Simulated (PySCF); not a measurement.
A structure optimised at PBE0-D3(BJ)/def2-SVP (Å):
```
C 
S   1  1.8048
C   2  1.8134  1  100.73
C   3  1.5205  2  115.13  1    65.36
S   4  1.8160  3  113.89  2    61.33
H   1  1.1007  2  111.32  3    57.36
H   1  1.1000  2  112.31  3   -66.25
H   1  1.0989  2  106.45  3   175.49
H   3  1.1035  2  108.76  1   -58.84
H   3  1.1009  2  104.51  1  -173.79
H   4  1.1014  3  109.29  2   179.15
H   4  1.1016  3  110.82  2   -63.59
H   5  1.3557  4   94.14  3   -47.59
```
Z-matrix in Å and degrees, rows numbered from 1.

Neutral, closed shell.

(1) Read off the bonds between heavy atoms and their formal orders.

(2) Give the structure as a SMILES string.

(3) Name the point group.

(4) Classify the heavy atoms.

(5) What is the arrangement about C3?

(6) What is the arrangement about S2?

Answers

(1) C1–S2 (single); S2–C3 (single); C3–C4 (single); C4–S5 (single). Hydrogens: H6, H7, H8 on C1; H9, H10 on C3; H11, H12 on C4; H13 on S5.

(2) `CSCCS`, C3H8S2. Among its features: thiol and sulfide.

(3) C1 (no symmetry element, even within 0.4 Å).

(4) C1: S-methyl carbon; S2: sulfide sulfur; C3: sp3 carbon bound to sulfur; C4: sp3 carbon bound to sulfur; S5: thiol sulfur.

(5) It has 4 neighbours (S2, C4, H9, H10) and is distorted tetrahedral (angles from 104.5° to 115.1°).

(6) It has 2 neighbours (C1, C3) and is bent (angle 100.7°).

The numbers are calculated, not measured.

The PBE0-D3(BJ)/def2-SVP geometry optimisation behind this (13 atoms in its input) needed 41 s (wall time) on one thread (processor not recorded).
